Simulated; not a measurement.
# C₂H₃F₂O radical: an energy map over two coordinates

How does the energy of C₂H₃F₂O, SMILES F[CH]OCF, spin multiplicity 2 change over two coordinates at once? A grid of runs gives the map.

The runs use an electronic-structure code; UKS PBE-D4/def2-SVP.

### Step 1. The starting structure

SMILES `F[CH]OCF`, 8 atoms, charge 0, spin multiplicity 2.

Atoms are counted from 1 here; the program's logs count them from 0.

Bond lengths: F1–C2 1.356 Å, C2–O3 1.361 Å, C2–H6 1.106 Å, O3–C4 1.408 Å, C4–F5 1.370 Å, C4–H7 1.112 Å, C4–H8 1.110 Å. Angles: F1–C2–O3 114.4°, F1–C2–H6 113.5°, O3–C2–H6 112.5°, C2–O3–C4 116.7°, O3–C4–F5 110.7°, O3–C4–H7 110.6°, O3–C4–H8 105.8°, F5–C4–H7 108.7°, F5–C4–H8 109.4°, H7–C4–H8 111.6°.

As a file:

```xyz
8
C2H3F2O
F     0.7327   -0.2431    1.7615
C     0.1520    0.7629    1.0623
O    -0.6625    0.3494    0.0534
C    -0.0874   -0.4881   -0.9217
F     0.6278    0.2465   -1.8305
H    -0.3237    1.5286    1.7028
H     0.5922   -1.2310   -0.4491
H    -0.9388   -0.9824   -1.4345
```

This geometry comes from a loose relaxation at PBE in a small basis, which is not shown.

### Step 2. Relaxing the molecule

Input file input.yaml:

```yaml
crystal:
  periodic: [false, false, false]
  atoms:
    - { symbol: F, position_ang: [0.732682, -0.243067, 1.761451] }
    - { symbol: C, position_ang: [0.151986, 0.762892, 1.062319] }
    - { symbol: O, position_ang: [-0.662542, 0.349448, 0.053395] }
    - { symbol: C, position_ang: [-0.087429, -0.4881, -0.921717] }
    - { symbol: F, position_ang: [0.627805, 0.246489, -1.83047] }
    - { symbol: H, position_ang: [-0.323676, 1.528589, 1.702848] }
    - { symbol: H, position_ang: [0.592184, -1.231045, -0.449085] }
    - { symbol: H, position_ang: [-0.938811, -0.982404, -1.434541] }
magnetization:
  spin_polarized: true
  initial_magnetization: 1
basis:
  gaussian: { orbitals: def2-SVP }
hamiltonian:
  xc: pbe
  dispersion: d4
output:
  forces: true
relax:
  f_tol: 0.003
  max_steps: 120
```

Command:

```
> dft run input.yaml --threads 1 --pin off --max-ram 2560MiB --backend cpu --events-out ev --progress --plain --runs-dir out
```

What it wrote, cut to the lines that bear on the results:

```text
Warning: RAYON_NUM_THREADS=1 ignored (pool sized by the plan → 1); use --threads N
[...]
Functional definition: PBE
[...]
929 factors; their error is unknown
[...]
mean field -9584.15996994 eV, -352.2113825184 hartree, gradient 4.1e-5 eV, S^2 0.751622; 0 other end points of the search recorded, 0 dependent functions left out
[...]
reference -9584.15999319 eV, -352.2113833729 hartree; 21, 20 occupied and 64, 65 virtual orbitals, 929 factors
relax step   1: F+E_penalty+E_count = -9584.26705517 eV  Δ(F+E_penalty+E_count) = +0.000e0 eV  max|allowed force component| = 7.567e-3 eV/Å  Δτ_max = 0.0000 Å  (29 SCF iters, accepted)
[...]
relax step   2: F+E_penalty+E_count = -9584.26706964 eV  Δ(F+E_penalty+E_count) = -1.446e-5 eV  max|allowed force component| = 4.786e-3 eV/Å  Δτ_max = 0.0018 Å  (26 SCF iters, accepted)
[...]
relax step   3: F+E_penalty+E_count = -9584.26708232 eV  Δ(F+E_penalty+E_count) = -1.268e-5 eV  max|allowed force component| = 2.976e-3 eV/Å  Δτ_max = 0.0040 Å  (26 SCF iters, accepted)
929 factors; their error is unknown
[...]
mean field -9584.16000149 eV, -352.2113836779 hartree, gradient 1.5e-5 eV, S^2 0.751619; 1 other end points of the search recorded, 0 dependent functions left out
[...]
reference -9584.16002474 eV, -352.2113845321 hartree; 21, 20 occupied and 64, 65 virtual orbitals, 929 factors
Total energy: -9584.26710556 eV, -352.2153196798 hartree
Atom 0 at     0.735723    -0.241478     1.759225 Å, force     0.000049    -0.000285    -0.001199 eV/Å
Atom 1 at     0.151899     0.764531     1.062713 Å, force     0.001515    -0.000318    -0.000115 eV/Å
Atom 2 at    -0.660880     0.351536     0.052152 Å, force    -0.000309     0.000323    -0.000051 eV/Å
Atom 3 at    -0.087340    -0.488185    -0.921777 Å, force    -0.000213     0.002016     0.002976 eV/Å
Atom 4 at     0.629577     0.243435    -1.831562 Å, force     0.001128     0.001118    -0.001007 eV/Å
Atom 5 at    -0.327608     1.525532     1.705742 Å, force    -0.001138     0.000213    -0.000138 eV/Å
Atom 6 at     0.590511    -1.231819    -0.448460 Å, force     0.000955    -0.001580     0.001023 eV/Å
Atom 7 at    -0.939683    -0.980751    -1.433834 Å, force    -0.001987    -0.001487    -0.001489 eV/Å
Dipole moment:    -0.175181    -0.165497     0.061701 e Å
```

Run time: 14 s. Hardware: 1 thread of Arm Neoverse V2, shared host; peak memory 0.14 GiB.

Relaxation path:

| step | energy from step 1 (eV) | largest force component (eV/Å) |
| --- | --- | --- |
| 1 | 0.0000 | 0.0076 |
| 2 | 0.0000 | 0.0048 |
| 3 | 0.0000 | 0.0030 |

Bond lengths before and after, largest changes first:

| bond | before (Å) | after (Å) | change (Å) |
| --- | --- | --- | --- |
| C4–H8 | 1.110 | 1.110 | -0.000 |
| C4–H7 | 1.112 | 1.112 | -0.000 |
| O3–C4 | 1.408 | 1.408 | -0.000 |
| C2–H6 | 1.106 | 1.106 | -0.000 |
| C2–O3 | 1.361 | 1.361 | +0.000 |
| F1–C2 | 1.356 | 1.356 | +0.000 |
| C4–F5 | 1.370 | 1.370 | -0.000 |

### Step 3. The grid

- angle C2–O3–C4 (carried through 180): 13 values from 98.8 to 261.2 °
- change of the bonds O3–C2, O3–C4, all alike: 13 values from −0.152 to 0.235 Å

Nothing else is relaxed (all other coordinates rigid). Energies count from the relaxed molecule at the same level. Points are written as (first, second).

Below, 3 of the grid's runs; all are launched alike.

### Step 4. Grid point (152.9°, −0.055 Å)

Input file input.yaml:

```yaml
crystal:
  periodic: [false, false, false]
  atoms:
    - { symbol: F, position_ang: [0.310501, 0.092924, 2.051516] }
    - { symbol: C, position_ang: [-0.22598, 0.936558, 1.135818] }
    - { symbol: O, position_ang: [-0.66088, 0.351536, 0.052152] }
    - { symbol: C, position_ang: [-0.503482, -0.431837, -1.039777] }
    - { symbol: F, position_ang: [0.090323, 0.267776, -2.057068] }
    - { symbol: H, position_ang: [-0.966445, 1.637801, 1.563026] }
    - { symbol: H, position_ang: [0.126138, -1.316557, -0.800297] }
    - { symbol: H, position_ang: [-1.527439, -0.730419, -1.345839] }
magnetization:
  spin_polarized: true
  initial_magnetization: 1
basis:
  gaussian: { orbitals: def2-SVP }
hamiltonian:
  xc: pbe
  dispersion: d4
output:
  forces: true
```

Command:

```
> dft run input.yaml --threads 1 --pin off --max-ram 2560MiB --backend cpu --events-out ev --progress --plain --runs-dir out
```

What it wrote, cut to the lines that bear on the results:

```text
Warning: RAYON_NUM_THREADS=1 ignored (pool sized by the plan → 1); use --threads N
[...]
Functional definition: PBE
[...]
929 factors; their error is unknown
[...]
mean field -9583.48759892 eV, -352.1866733393 hartree, gradient 3.1e-5 eV, S^2 0.751485; 0 other end points of the search recorded, 0 dependent functions left out
[...]
reference -9583.48762162 eV, -352.1866741734 hartree; 21, 20 occupied and 64, 65 virtual orbitals, 929 factors
Total energy: -9583.58978422 eV, -352.1904285797 hartree
Atom 0 at     0.310501     0.092924     2.051516 Å, force     0.084849    -0.049243     0.198134 eV/Å
Atom 1 at    -0.225980     0.936558     1.135818 Å, force     1.223994     0.191859     0.762964 eV/Å
Atom 2 at    -0.660880     0.351536     0.052152 Å, force    -2.313033     0.542393    -0.512422 eV/Å
Atom 3 at    -0.503482    -0.431837    -1.039777 Å, force     0.883344    -0.484623    -0.038923 eV/Å
Atom 4 at     0.090323     0.267776    -2.057068 Å, force     0.071652     0.021171    -0.256323 eV/Å
Atom 5 at    -0.966445     1.637801     1.563026 Å, force     0.002650     0.086203     0.157430 eV/Å
Atom 6 at     0.126138    -1.316557    -0.800297 Å, force     0.079768    -0.189380    -0.111306 eV/Å
Atom 7 at    -1.527439    -0.730419    -1.345839 Å, force    -0.033225    -0.118380    -0.199555 eV/Å
Dipole moment:    -0.278474    -0.191014    -0.034960 e Å
```

It took 3.2 s on 1 thread of Arm Neoverse V2, shared host; peak memory 0.12 GiB.

On the map this point reads 65 kJ/mol.

### Step 5. The run at (139.4°, 0.074 Å)

Input file input.yaml:

```yaml
crystal:
  periodic: [false, false, false]
  atoms:
    - { symbol: F, position_ang: [0.530383, 0.01767, 2.046032] }
    - { symbol: C, position_ang: [-0.033507, 0.923164, 1.209287] }
    - { symbol: O, position_ang: [-0.66088, 0.351536, 0.052152] }
    - { symbol: C, position_ang: [-0.322738, -0.526374, -1.09302] }
    - { symbol: F, position_ang: [0.320899, 0.18172, -2.073468] }
    - { symbol: H, position_ang: [-0.684017, 1.654003, 1.724309] }
    - { symbol: H, position_ang: [0.334634, -1.361575, -0.766212] }
    - { symbol: H, position_ang: [-1.292505, -0.898879, -1.483024] }
magnetization:
  spin_polarized: true
  initial_magnetization: 1
basis:
  gaussian: { orbitals: def2-SVP }
hamiltonian:
  xc: pbe
  dispersion: d4
output:
  forces: true
```

Command:

```
> dft run input.yaml --threads 1 --pin off --max-ram 2560MiB --backend cpu --events-out ev --progress --plain --runs-dir out
```

What it wrote, cut to the lines that bear on the results:

```text
Warning: RAYON_NUM_THREADS=1 ignored (pool sized by the plan → 1); use --threads N
[...]
Functional definition: PBE
[...]
929 factors; their error is unknown
[...]
mean field -9583.56123851 eV, -352.1893795441 hartree, gradient 6.0e-5 eV, S^2 0.751669; 0 other end points of the search recorded, 0 dependent functions left out
[...]
reference -9583.56126316 eV, -352.1893804500 hartree; 21, 20 occupied and 64, 65 virtual orbitals, 929 factors
Total energy: -9583.66108104 eV, -352.1930486895 hartree
Atom 0 at     0.530383     0.017670     2.046032 Å, force    -0.190855     0.249724    -0.255075 eV/Å
Atom 1 at    -0.033507     0.923164     1.209287 Å, force     0.191369    -1.953278    -2.275592 eV/Å
Atom 2 at    -0.660880     0.351536     0.052152 Å, force    -0.342586     0.350995     0.369413 eV/Å
Atom 3 at    -0.322738    -0.526374    -1.093020 Å, force     0.839564     1.350668     1.758177 eV/Å
Atom 4 at     0.320899     0.181720    -2.073468 Å, force    -0.211931    -0.139187     0.286281 eV/Å
Atom 5 at    -0.684017     1.654003     1.724309 Å, force    -0.210648    -0.078118    -0.185009 eV/Å
Atom 6 at     0.334634    -1.361575    -0.766212 Å, force     0.023234     0.015440     0.093193 eV/Å
Atom 7 at    -1.292505    -0.898879    -1.483024 Å, force    -0.098148     0.203756     0.208610 eV/Å
Dipole moment:    -0.194447    -0.205064    -0.002777 e Å
```

Wall time 3.3 s (1 thread of Arm Neoverse V2, shared host); peak memory 0.13 GiB.

That is 58 kJ/mol from the zero.

### Step 6. Grid point (112.4°, 0.009 Å)

Input file input.yaml:

```yaml
crystal:
  periodic: [false, false, false]
  atoms:
    - { symbol: F, position_ang: [0.780661, -0.285302, 1.715682] }
    - { symbol: C, position_ang: [0.196792, 0.739713, 1.047494] }
    - { symbol: O, position_ang: [-0.66088, 0.351536, 0.052152] }
    - { symbol: C, position_ang: [-0.036211, -0.490818, -0.90088] }
    - { symbol: F, position_ang: [0.693398, 0.246725, -1.795669] }
    - { symbol: H, position_ang: [-0.246621, 1.503703, 1.712505] }
    - { symbol: H, position_ang: [0.641786, -1.215456, -0.399162] }
    - { symbol: H, position_ang: [-0.861903, -1.006078, -1.433845] }
magnetization:
  spin_polarized: true
  initial_magnetization: 1
basis:
  gaussian: { orbitals: def2-SVP }
hamiltonian:
  xc: pbe
  dispersion: d4
output:
  forces: true
```

Command:

```
> dft run input.yaml --threads 1 --pin off --max-ram 2560MiB --backend cpu --events-out ev --progress --plain --runs-dir out
```

What it wrote, cut to the lines that bear on the results:

```text
Warning: RAYON_NUM_THREADS=1 ignored (pool sized by the plan → 1); use --threads N
[...]
Functional definition: PBE
[...]
929 factors; their error is unknown
[...]
mean field -9584.14055172 eV, -352.2106689120 hartree, gradient 3.9e-5 eV, S^2 0.751632; 0 other end points of the search recorded, 0 dependent functions left out
[...]
reference -9584.14057468 eV, -352.2106697558 hartree; 21, 20 occupied and 64, 65 virtual orbitals, 929 factors
Total energy: -9584.24830605 eV, -352.2146288105 hartree
Atom 0 at     0.780661    -0.285302     1.715682 Å, force    -0.025206     0.035523     0.019284 eV/Å
Atom 1 at     0.196792     0.739713     1.047494 Å, force    -0.308632     0.120828     0.021569 eV/Å
Atom 2 at    -0.660880     0.351536     0.052152 Å, force     0.648589    -0.183395     0.081612 eV/Å
Atom 3 at    -0.036211    -0.490818    -0.900880 Å, force    -0.259031     0.000858    -0.146958 eV/Å
Atom 4 at     0.693398     0.246725    -1.795669 Å, force    -0.026872     0.002631     0.035154 eV/Å
Atom 5 at    -0.246621     1.503703     1.712505 Å, force     0.011523    -0.000355     0.012162 eV/Å
Atom 6 at     0.641786    -1.215456    -0.399162 Å, force    -0.036102     0.025881    -0.015009 eV/Å
Atom 7 at    -0.861903    -1.006078    -1.433845 Å, force    -0.004267    -0.001971    -0.007813 eV/Å
Dipole moment:    -0.158929    -0.163132     0.074827 e Å
```

Run time: 3.2 s. Hardware: 1 thread of Arm Neoverse V2, shared host; peak memory 0.13 GiB.

On the map this point reads 1.8 kJ/mol.

### Step 7. The map

169 points were computed. Energies in kJ/mol, from the relaxed molecule at the same level:

```tsv
change of the bonds O3–C2, O3–C4, all alike (Å) ↓, angle C2–O3–C4 (carried through 180) (°) →	98.8	112.4	125.9	139.4	152.9	166.5	180.0	193.5	207.1	220.6	234.1	247.6	261.2
0.235	125	122	144	179	218	251	264	254	226	190	157	138	149
0.203	103	96	117	151	190	222	235	226	199	163	131	113	129
0.171	82	72	91	125	163	194	208	199	172	138	106	90	110
0.138	64	50	67	100	137	168	181	173	147	113	82	68	94
0.106	51	31	46	77	114	144	157	149	124	91	61	50	83
0.074	42	16	28	58	94	123	136	129	104	72	44	35	76
0.042	38	6	15	44	78	106	119	112	88	57	31	25	75
0.009	41	2	7	34	67	94	106	100	77	47	22	21	81
−0.023	53	5	7	31	62	89	100	94	72	43	21	24	97
−0.055	75	18	15	36	65	91	102	96	74	47	28	37	123
−0.088	111	42	34	52	79	103	113	107	87	61	45	61	164
−0.120	160	79	65	79	104	126	136	130	110	87	75	98	219
−0.152	228	133	111	122	144	164	173	166	148	127	119	152	293
```

On the same grid, dipole moment (D):

```tsv
change of the bonds O3–C2, O3–C4, all alike (Å) ↓, angle C2–O3–C4 (carried through 180) (°) →	98.8	112.4	125.9	139.4	152.9	166.5	180.0	193.5	207.1	220.6	234.1	247.6	261.2
0.235	1.10	1.08	1.14	1.29	1.51	1.75	1.98	2.19	2.37	2.49	2.56	2.59	2.61
0.203	1.07	1.07	1.15	1.30	1.51	1.76	1.98	2.18	2.35	2.46	2.51	2.53	2.54
0.171	1.06	1.06	1.15	1.31	1.52	1.76	1.98	2.17	2.32	2.41	2.46	2.46	2.47
0.138	1.04	1.06	1.16	1.32	1.53	1.76	1.97	2.15	2.28	2.36	2.39	2.39	2.40
0.106	1.04	1.07	1.18	1.34	1.54	1.76	1.96	2.12	2.24	2.31	2.33	2.32	2.33
0.074	1.05	1.09	1.20	1.36	1.55	1.76	1.95	2.09	2.19	2.25	2.26	2.25	2.25
0.042	1.07	1.12	1.23	1.38	1.57	1.76	1.93	2.06	2.14	2.18	2.18	2.17	2.18
0.009	1.09	1.15	1.26	1.41	1.59	1.76	1.91	2.02	2.08	2.10	2.10	2.08	2.10
−0.023	1.13	1.20	1.31	1.45	1.61	1.76	1.89	1.97	2.02	2.03	2.01	2.00	2.02
−0.055	1.18	1.25	1.36	1.49	1.63	1.76	1.86	1.92	1.95	1.94	1.93	1.91	1.94
−0.088	1.25	1.31	1.42	1.53	1.66	1.76	1.83	1.87	1.87	1.86	1.83	1.83	1.86
−0.120	1.32	1.38	1.48	1.58	1.68	1.76	1.80	1.81	1.79	1.77	1.74	1.74	1.79
−0.152	1.39	1.46	1.55	1.64	1.71	1.76	1.76	1.74	1.71	1.68	1.65	1.66	1.72
```

Energy (kJ/mol) at eleven even steps along the easiest path on the interpolated surface, from its minimum near (112.4°, 0.009 Å): 0, 11, 33, 64, 86, 100, 97, 82, 54, 32, 16.

### Step 8. Outcome

| quantity | value |
| --- | --- |
| lowest point | (112.4°, 0.009 Å), 1.8 kJ/mol |
| highest computed point | (261.2°, −0.152 Å), 291 kJ/mol above the lowest |
| dipole moment (D) | 1.04 at (98.8°, 0.106 Å) to 2.61 at (261.2°, 0.235 Å); 1.15 at the lowest point |
| time for the whole task | 10 min on 1 thread, shared host |

The lowest computed point is at (112.4°, 0.009 Å), 1.8 kJ/mol from the relaxed molecule at the same level. The grid is coarse, so the true minimum lies between grid points and may sit elsewhere than the lowest one. There is a further well near (234.1°, −0.023 Å) (19 kJ/mol above the lowest at that grid point). The highest computed point, (261.2°, −0.152 Å), lies 291 kJ/mol above the lowest. On the interpolated surface the easiest way out of the lowest well to the well at (234.1°, −0.023 Å) passes a barrier of about 100 kJ/mol. Round the minimum the valley is somewhat tilted: raising the first coordinate shifts the best value of the second coordinate downwards (coupling k₁₂/√(k₁₁k₂₂) about 0.3).
